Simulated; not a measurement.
**C4H8O (SMILES C1CCOC1) at B2PLYP/6-31G(d) (spherical functions)**

What is the vertical ionisation energy of C4H8O at B2PLYP/6-31G* (spherical functions)? 

The results are computed with an electronic-structure code.

47 further runs of the same task are left out: 47 set aside as unsound or not needed. Runs told in other sessions of the task aren't counted.

**1. The structure to begin with**

C4H8O has 13 atoms, charge 0, and is taken as a singlet. As SMILES, `C1CCOC1`. Geometry: relaxed at PBE0-D4/def2-TZVP. This is one conformer, not always the lowest.

Bond lengths: C1–C2 1.523 Å, C2–C3 1.520 Å, C3–O4 1.420 Å, C1–C5 1.520 Å, O4–C5 1.420 Å, C1–H6 1.091 Å, C1–H7 1.094 Å, C2–H8 1.091 Å, C2–H9 1.094 Å, C3–H10 1.093 Å, C3–H11 1.098 Å, C5–H12 1.093 Å, C5–H13 1.098 Å. Some angles: C1–C2–C3 101.4°, C2–C1–C5 101.4°, C2–C3–O4 106.3°, C3–O4–C5 110.0°, C1–C5–O4 106.3°, C1–C2–H8 113.7°, C1–C2–H9 110.3°, C3–C2–H8 112.8°, C3–C2–H9 110.4°, C2–C1–H6 113.7°.

**2. A single-point energy at B2PLYP/6-31G(d) (spherical functions)**

Contents of molecule.yaml:

```yaml
crystal:
  periodic: [false, false, false]
  atoms:
    - {symbol: C, position_ang: [-0.782950, 0.641660, 0.343720]}
    - {symbol: C, position_ang: [-0.186440, -0.683620, 0.800510]}
    - {symbol: C, position_ang: [0.532690, -1.139000, -0.459130]}
    - {symbol: O, position_ang: [0.953930, 0.041290, -1.126760]}
    - {symbol: C, position_ang: [0.323430, 1.176090, -0.551550]}
    - {symbol: H, position_ang: [-1.026680, 1.317900, 1.164350]}
    - {symbol: H, position_ang: [-1.693370, 0.467510, -0.236840]}
    - {symbol: H, position_ang: [-0.930580, -1.402640, 1.146090]}
    - {symbol: H, position_ang: [0.529740, -0.517830, 1.610350]}
    - {symbol: H, position_ang: [1.409050, -1.759740, -0.253660]}
    - {symbol: H, position_ang: [-0.142230, -1.707370, -1.113280]}
    - {symbol: H, position_ang: [-0.045950, 1.819240, -1.354950]}
    - {symbol: H, position_ang: [1.059360, 1.746510, 0.031140]}
basis:
  gaussian: {orbitals: 6-31G_st_-spherical.json}
hamiltonian: {xc: {name: B2PLYP}}
correlation: {frozen_orbitals: {C: 1, H: 0, O: 1}}
accuracy: high
output: {orbitals: {seedname: orbitals}}
```

The basis set 6-31G* is read from a file made from the Basis Set Exchange's data (not shown).

The run is started by

```
$ dft run molecule.yaml --threads 1 --pin off --max-ram 3480MiB --events-out events.jsonl --progress --plain --runs-dir runs
```

What it wrote:

```text
Warning: RAYON_NUM_THREADS=1 ignored (pool sized by the plan → 1); use --threads N
Functional definition: B2PLYP
  name "B2PLYP"
  parameter a = 0.53
  parameter c = 0.27
  exchange = (1 - a)*b88_x + a*exact_x
  correlation = (1 - c)*lyp_c + c*(mp2_os + mp2_ss)
2212 factors; integrals over basis functions are off by at most 3.6e-9 eV
mean field evaluation 1: about -6308.5396 eV, gradient 3.7e1 eV
mean field evaluation 2: about -6308.5300 eV, gradient 3.7e1 eV
mean field evaluation 4: about -6311.5651 eV, gradient 3.5e0 eV
mean field evaluation 8: about -6311.5879 eV, gradient 3.7e-1 eV
mean field evaluation 16: about -6311.5882 eV, gradient 8.5e-6 eV
mean field -6311.58815104 eV, -231.9465864026 hartree, gradient 2.9e-8 eV, S^2 0.000000; 0 other end points of the search recorded, 0 dependent functions left out
5 core orbitals not correlated: weight in the atoms' cores, before any rotation towards them, 1.000 or more for the frozen orbitals, at most 0.000 for the correlated occupied ones
reference -6311.58817309 eV, -231.9465872130 hartree; 15, 15 occupied and 66, 66 virtual orbitals, 2212 factors
second order -22.76619206 eV of doubles, -0.00000000 eV of singles
Total energy: -6317.73504495 eV, -232.1724805872 hartree
```

Run time: 6.3 s. Hardware: 1 thread of Intel Xeon 6975P-C (Granite Rapids), shared host; peak memory 0.33 GiB.

**3. The doublet cation at the same level**

Contents of run.yaml:

```yaml
crystal:
  periodic: [false, false, false]
  atoms:
    - symbol: C
      position_ang: [-0.782950, 0.641660, 0.343720]
    - symbol: C
      position_ang: [-0.186440, -0.683620, 0.800510]
    - symbol: C
      position_ang: [0.532690, -1.139000, -0.459130]
    - symbol: O
      position_ang: [0.953930, 0.041290, -1.126760]
    - symbol: C
      position_ang: [0.323430, 1.176090, -0.551550]
    - symbol: H
      position_ang: [-1.026680, 1.317900, 1.164350]
    - symbol: H
      position_ang: [-1.693370, 0.467510, -0.236840]
    - symbol: H
      position_ang: [-0.930580, -1.402640, 1.146090]
    - symbol: H
      position_ang: [0.529740, -0.517830, 1.610350]
    - symbol: H
      position_ang: [1.409050, -1.759740, -0.253660]
    - symbol: H
      position_ang: [-0.142230, -1.707370, -1.113280]
    - symbol: H
      position_ang: [-0.045950, 1.819240, -1.354950]
    - symbol: H
      position_ang: [1.059360, 1.746510, 0.031140]
basis:
  gaussian: {orbitals: 6-31G_st_-spherical.json}
magnetization: {spin_polarized: true, initial_magnetization: 1}
total_charge: 1
accuracy: high
correlation: {frozen_orbitals: {C: 1, H: 0, O: 1}}
hamiltonian: {xc: {name: B2PLYP}}
output: {orbitals: {seedname: orbitals}}
```

The basis set 6-31G* is read from a file made from the Basis Set Exchange's data (not shown).

The run is started by

```
$ dft run run.yaml --threads 1 --pin off --max-ram 3480MiB --events-out events.jsonl --progress --plain --runs-dir runs
```

What it wrote, shortened:

```text
Warning: RAYON_NUM_THREADS=1 ignored (pool sized by the plan → 1); use --threads N
[... 2 set-up lines as earlier in the session ...]
[...]
2212 factors; integrals over basis functions are off by at most 3.6e-9 eV
[...]
mean field -6302.61918989 eV, -231.6169831598 hartree, gradient 7.8e-8 eV, S^2 0.757640; 0 other end points of the search recorded, 0 dependent functions left out
5 core orbitals not correlated: weight in the atoms' cores, before any rotation towards them, 1.000 or more for the frozen orbitals, at most 0.000 for the correlated occupied ones
reference -6302.61921171 eV, -231.6169839617 hartree; 15, 14 occupied and 66, 67 virtual orbitals, 2212 factors
second order -21.92159986 eV of doubles, -0.00000000 eV of singles
Total energy: -6308.53804368 eV, -231.8344970244 hartree
```

Wall time 9.6 s (1 thread of Intel Xeon 6975P-C (Granite Rapids), shared host); peak memory 0.46 GiB.

**4. Results**

Level: B2PLYP/6-31G* (spherical functions), 5 core orbitals frozen.

```
                                                                quantity          value
                                             singlet C4H8O: total energy  -232.17248 Eh
                        singlet C4H8O: HOMO energy (SCF part's orbitals)       -8.32 eV
                        singlet C4H8O: LUMO energy (SCF part's orbitals)        3.93 eV
                      singlet C4H8O: HOMO–LUMO gap (SCF part's orbitals)       12.25 eV
                                            doublet cation: total energy  -231.83450 Eh
doublet cation: HOMO energy (SCF part's orbitals) (highest over α and β)      -16.21 eV
 doublet cation: LUMO energy (SCF part's orbitals) (lowest over α and β)       -9.61 eV
                                                    doublet cation: ⟨S²⟩          0.758
                      vertical ionisation energy (to the doublet cation)       9.197 eV
```

What this shows: Removing an electron at fixed nuclei costs 9.20 eV (887 kJ/mol). −ε(HOMO) before ionisation, 8.32 eV, is 0.88 eV below this ionisation energy.
